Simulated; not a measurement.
**Nudged elastic band run: C2H4Cl2**

input.yaml

```yaml
crystal:
  periodic: [false, false, false]
  atoms:
    - { symbol: Cl, position_ang: [-1.766386, -1.068762, 0.375101] }
    - { symbol: C, position_ang: [-0.631722, 0.181293, -0.200284] }
    - { symbol: Cl, position_ang: [-0.637208, 0.261175, -1.982056] }
    - { symbol: H, position_ang: [-1.034928, 1.140087, 0.147512] }
    - { symbol: C, position_ang: [0.758313, -0.08024, 0.317956] }
    - { symbol: H, position_ang: [1.438445, 0.713984, -0.022515] }
    - { symbol: H, position_ang: [1.12509, -1.047326, -0.053121] }
    - { symbol: H, position_ang: [0.748395, -0.100212, 1.417408] }
basis:
  gaussian: { orbitals: def2-SVP }
hamiltonian:
  xc: pbe0
  dispersion: d4
neb:
  order_check: false
  images: 5
  f_tol: 0.03
  max_iterations: 60
  final_atoms:
    - { symbol: Cl, position_ang: [-1.54638075, -1.36492842, 1.99231298] }
    - { symbol: C, position_ang: [-0.11222424, 0.66083138, -0.69745149] }
    - { symbol: Cl, position_ang: [-0.70749029, 0.12639475, -2.22030195] }
    - { symbol: H, position_ang: [-0.71884704, 1.45424448, -0.25149757] }
    - { symbol: C, position_ang: [0.97965664, 0.16490514, -0.11695842] }
    - { symbol: H, position_ang: [1.30251431, 0.56142696, 0.84892672] }
    - { symbol: H, position_ang: [1.57572329, -0.62232791, -0.58506857] }
    - { symbol: H, position_ang: [-0.77295291, -0.98054738, 1.0300393] }
  initial_path:
    images:
      - { positions_ang: [[-1.766386, -1.068762, 0.375101], [-0.631722, 0.181293, -0.200284], [-0.637208, 0.261175, -1.982056], [-1.034928, 1.140087, 0.147512], [0.758313, -0.08024, 0.317956], [1.438445, 0.713984, -0.022515], [1.12509, -1.047326, -0.053121], [0.748395, -0.100212, 1.417408]] }
      - { positions_ang: [[-1.70593801, -0.99080224, 0.55911308], [-0.58442746, 0.23342938, -0.25705632], [-0.70702181, 0.12718503, -1.98000633], [-0.98719692, 1.19999547, 0.0493685], [0.78277919, -0.0648216, 0.28136912], [1.42019182, 0.74293398, 0.1884146], [1.22690783, -0.92259099, -0.17553476], [0.55470435, -0.32533003, 1.33433312]] }
      - { positions_ang: [[-1.64549001, -0.91284248, 0.74312515], [-0.53713293, 0.28556575, -0.31382863], [-0.77683562, -0.00680493, -1.97795666], [-0.93946583, 1.25990395, -0.04877501], [0.80724539, -0.04940321, 0.24478225], [1.40193863, 0.77188397, 0.39934419], [1.32872567, -0.79785599, -0.29794853], [0.3610137, -0.55044806, 1.25125823]] }
      - { positions_ang: [[-1.58504202, -0.83488273, 0.92713723], [-0.48983839, 0.33770213, -0.37060095], [-0.84664943, -0.1407949, -1.97590699], [-0.89173475, 1.31981242, -0.14691851], [0.83171158, -0.03398481, 0.20819537], [1.38368545, 0.80083395, 0.61027379], [1.4305435, -0.67312098, -0.42036229], [0.16732305, -0.77556608, 1.16818335]] }
      - { positions_ang: [[-1.57215493, -1.01156462, 1.28219581], [-0.36396701, 0.44541188, -0.47955113], [-0.80026305, -0.05173168, -2.05737198], [-0.83410551, 1.36462311, -0.1817782], [0.8810266, 0.03231184, 0.09981077], [1.3566284, 0.72103162, 0.68982477], [1.47893676, -0.65618996, -0.47526438], [-0.14610227, -0.84389318, 1.12213533]] }
      - { positions_ang: [[-1.55926784, -1.18824652, 1.63725439], [-0.23809562, 0.55312163, -0.58850131], [-0.75387667, 0.03733153, -2.13883696], [-0.77647628, 1.40943379, -0.21663789], [0.93034162, 0.09860849, -0.00857382], [1.32957136, 0.64122929, 0.76937575], [1.52733002, -0.63925893, -0.53016647], [-0.45952759, -0.91222028, 1.07608732]] }
      - { positions_ang: [[-1.54638075, -1.36492842, 1.99231298], [-0.11222424, 0.66083138, -0.69745149], [-0.70749029, 0.12639475, -2.22030195], [-0.71884704, 1.45424448, -0.25149757], [0.97965664, 0.16490514, -0.11695842], [1.30251431, 0.56142696, 0.84892672], [1.57572329, -0.62232791, -0.58506857], [-0.77295291, -0.98054738, 1.0300393]] }
```

Run as:

```bash
$ dft run input.yaml --threads 2 --pin off --max-ram 3072MiB --backend cpu --events-out ev --progress --plain --runs-dir out
```

Output, in part (warnings, iteration lines, the closing report on the highest movable image, with atoms numbered from 0):

```
NEB end point (image 0): max|allowed force component| = 2.148e-3 eV/Å (the criterion of neb.relax_end_points is 1.000e-2)
NEB end point (image 6): max|allowed force component| = 2.961e-2 eV/Å (the criterion of neb.relax_end_points is 1.000e-2)
NEB iter   1: max|band force component| = 4.379e0 eV/Å  barrier→ = 2.5451 eV  barrier← = 1.6239 eV  Δτ_max = 0.2000 Å  (176 SCF iters)
NEB iter   2: max|band force component| = 1.510e0 eV/Å  barrier→ = 2.0125 eV  barrier← = 1.0914 eV  Δτ_max = 0.1442 Å  (149 SCF iters)
NEB iter   3: max|band force component| = 9.444e-1 eV/Å  barrier→ = 1.9168 eV  barrier← = 0.9956 eV  Δτ_max = 0.0701 Å  (140 SCF iters)
NEB iter   4: max|band force component| = 5.159e-1 eV/Å  barrier→ = 1.9325 eV  barrier← = 1.0114 eV  Δτ_max = 0.0261 Å  (142 SCF iters)
NEB iter   5: max|band force component| = 2.089e0 eV/Å  barrier→ = 1.9687 eV  barrier← = 1.0476 eV  CI = image 4  Δτ_max = 0.2000 Å  (135 SCF iters)
NEB iter   6: max|band force component| = 1.956e0 eV/Å  barrier→ = 2.4958 eV  barrier← = 1.5747 eV  CI = image 4  Δτ_max = 0.2000 Å  (140 SCF iters)
NEB iter   7: max|band force component| = 1.161e0 eV/Å  barrier→ = 2.4733 eV  barrier← = 1.5522 eV  CI = image 4  Δτ_max = 0.1897 Å  (131 SCF iters)
NEB iter   8: max|band force component| = 3.662e0 eV/Å  barrier→ = 2.8985 eV  barrier← = 1.9773 eV  CI = image 4  Δτ_max = 0.0948 Å  (155 SCF iters)
NEB iter   9: max|band force component| = 1.049e0 eV/Å  barrier→ = 2.3365 eV  barrier← = 1.4153 eV  CI = image 4  Δτ_max = 0.1928 Å  (143 SCF iters)
NEB iter  10: max|band force component| = 1.169e0 eV/Å  barrier→ = 2.6173 eV  barrier← = 1.6961 eV  CI = image 4  Δτ_max = 0.0952 Å  (147 SCF iters)
NEB iter  11: max|band force component| = 5.026e-1 eV/Å  barrier→ = 2.5192 eV  barrier← = 1.5981 eV  CI = image 4  Δτ_max = 0.0500 Å  (130 SCF iters)
NEB iter  12: max|band force component| = 3.194e-1 eV/Å  barrier→ = 2.4962 eV  barrier← = 1.5750 eV  CI = image 4  Δτ_max = 0.0202 Å  (132 SCF iters)
NEB iter  13: max|band force component| = 8.479e-2 eV/Å  barrier→ = 2.4972 eV  barrier← = 1.5761 eV  CI = image 4  Δτ_max = 0.0070 Å  (122 SCF iters)
NEB iter  14: max|band force component| = 3.713e-2 eV/Å  barrier→ = 2.4966 eV  barrier← = 1.5755 eV  CI = image 4  Δτ_max = 0.0037 Å  (112 SCF iters)
NEB iter  15: max|band force component| = 1.232e-2 eV/Å  barrier→ = 2.4965 eV  barrier← = 1.5753 eV  CI = image 4  Δτ_max = 0.0000 Å  (242 SCF iters)
Total energy: -27162.08409213 eV, -998.1881792639 hartree
Atom 0 at    -1.637713    -0.906489     1.312136 Å, force     0.008057     0.002887    -0.005321 eV/Å
Atom 1 at    -0.322041     0.464682    -0.518527 Å, force     0.003656    -0.004422    -0.011158 eV/Å
Atom 2 at    -0.842149    -0.107351    -2.007155 Å, force    -0.002575     0.002566     0.004124 eV/Å
Atom 3 at    -0.920085     1.281514    -0.108379 Å, force     0.001165    -0.000583     0.003966 eV/Å
Atom 4 at     0.832696    -0.026041     0.117545 Å, force     0.004850     0.009015    -0.004419 eV/Å
Atom 5 at     1.313355     0.667998     0.816387 Å, force    -0.004151     0.002679     0.001721 eV/Å
Atom 6 at     1.491600    -0.675974    -0.464986 Å, force    -0.004214    -0.003000     0.001684 eV/Å
Atom 7 at     0.084336    -0.698341     0.852980 Å, force    -0.006788    -0.009142     0.009401 eV/Å
Dipole moment:     0.654906     0.530632    -0.604309 e Å
```

The run converged. Neighbouring images differ by up to 1.5 eV, so the band resolves the path poorly. A vibrational analysis at the climbing image gives one clearly imaginary mode, 1413i cm⁻¹: a first-order saddle point. The orbitals stay closed-shell, which can raise the energy where a bond breaks towards radicals; this wasn't checked here.

Final band (atoms are numbered from 1 in the order of the input):

| image | path coordinate (Å) | energy (eV) | Cl1–C2 (Å) | C5–H8 (Å) | Cl1–H8 (Å) |
| --- | --- | --- | --- | --- | --- |
| 0 | 0.00 | 0.00 | 1.78 | 1.10 | 2.89 |
| 1 | 0.63 | 0.08 | 1.79 | 1.10 | 2.72 |
| 2 | 1.26 | 0.20 | 1.79 | 1.10 | 2.61 |
| 3 | 1.90 | 0.97 | 2.02 | 1.09 | 2.10 |
| 4 | 2.53 | 2.50 | 2.64 | 1.25 | 1.79 |
| 5 | 3.27 | 1.06 | 3.08 | 2.02 | 1.31 |
| 6 | 4.02 | 0.92 | 3.66 | 2.39 | 1.29 |

The run took 2.2 min on 2 threads of Arm Neoverse V1 (shared host), peak memory 0.17 GiB.
